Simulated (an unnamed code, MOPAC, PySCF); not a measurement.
Pair of molecules: C2H2 (SMILES C#C) (first 4 atoms) with C2H2 (SMILES C#C); geometry from B3LYP-D3(BJ)/def2-TZVP, rigid monomers moved along the line of their centres of mass till H4···C6 is 4.83 Å.
(charge 0, multiplicity 1):
| atom | x (Å) | y (Å) | z (Å) |
|---|---|---|---|
| C | 0.0274 | -0.0638 | -1.1616 |
| C | -0.0176 | 0.0086 | 0.0329 |
| H | 0.0669 | -0.1278 | -2.2216 |
| H | -0.0559 | 0.0714 | 1.0955 |
| C | -0.3629 | 0.5369 | 5.9697 |
| C | 0.3411 | -0.4277 | 5.8854 |
| H | -0.9875 | 1.3936 | 6.0483 |
| H | 0.9657 | -1.2847 | 5.8104 |

Interaction energies are E(AB) − E(A) − E(B) at the monomers' geometry in the complex; basis-set methods are counterpoise corrected. Rows marked so take none.

Frozen-core correlation. CBS: X⁻³ extrapolation of the correlation energy, Hartree–Fock from the larger set. Rows in 3-21G, 6-311+G**, 6-31G* carry no dispersion term and start afresh at each structure (6-31G* with six Cartesian d functions). MP2/6-31G* freezes PySCF's default core. The state that PM3, PM6 reach isn't checked.

Codes used: unnamed code (Gaussian basis) for Hartree–Fock, density functionals and correlated methods; MOPAC for PM3, PM6 (differences of heats of formation); PySCF for 3-21G rows, 6-311+G** rows, 6-31G* rows, the dispersion terms. Each number belongs to the level named beside it.

Other levels give for the interaction energy: PBE/def2-TZVPPD -0.8; B3LYP/def2-TZVPPD -0.6; B3LYP-D3(BJ)/def2-TZVPPD -1.0; wB97M-V/def2-TZVPPD -1.0; MP2/CBS(aug-cc-pVDZ, aug-cc-pVTZ) + ΔCCSD(T)/aug-cc-pVDZ -1.0 kJ/mol.

Common cheap choices:

```json
[
 {"level": "PM3", "interaction energy (kJ/mol)": "-0.2", "less -1.0 (MP2/CBS(aug-cc-pVDZ, aug-cc-pVTZ) + ΔCCSD(T)/aug-cc-pVDZ)": "0.8"},
 {"level": "PM6", "interaction energy (kJ/mol)": "-0.2", "less -1.0 (MP2/CBS(aug-cc-pVDZ, aug-cc-pVTZ) + ΔCCSD(T)/aug-cc-pVDZ)": "0.8"},
 {"level": "HF/3-21G (no counterpoise)", "interaction energy (kJ/mol)": "-0.8", "less -1.0 (MP2/CBS(aug-cc-pVDZ, aug-cc-pVTZ) + ΔCCSD(T)/aug-cc-pVDZ)": "0.2"},
 {"level": "HF/6-31G*", "interaction energy (kJ/mol)": "-0.8", "less -1.0 (MP2/CBS(aug-cc-pVDZ, aug-cc-pVTZ) + ΔCCSD(T)/aug-cc-pVDZ)": "0.2"},
 {"level": "HF/6-31G* (no counterpoise)", "interaction energy (kJ/mol)": "-0.9", "less -1.0 (MP2/CBS(aug-cc-pVDZ, aug-cc-pVTZ) + ΔCCSD(T)/aug-cc-pVDZ)": "0.1"},
 {"level": "B3LYP/6-31G*", "interaction energy (kJ/mol)": "-0.6", "less -1.0 (MP2/CBS(aug-cc-pVDZ, aug-cc-pVTZ) + ΔCCSD(T)/aug-cc-pVDZ)": "0.4"},
 {"level": "B3LYP/6-311+G** (no counterpoise)", "interaction energy (kJ/mol)": "-0.8", "less -1.0 (MP2/CBS(aug-cc-pVDZ, aug-cc-pVTZ) + ΔCCSD(T)/aug-cc-pVDZ)": "0.2"},
 {"level": "MP2/6-31G*", "interaction energy (kJ/mol)": "-0.8", "less -1.0 (MP2/CBS(aug-cc-pVDZ, aug-cc-pVTZ) + ΔCCSD(T)/aug-cc-pVDZ)": "0.2"}
]
```

The unnamed code is a quantum-chemistry and plane-wave program.
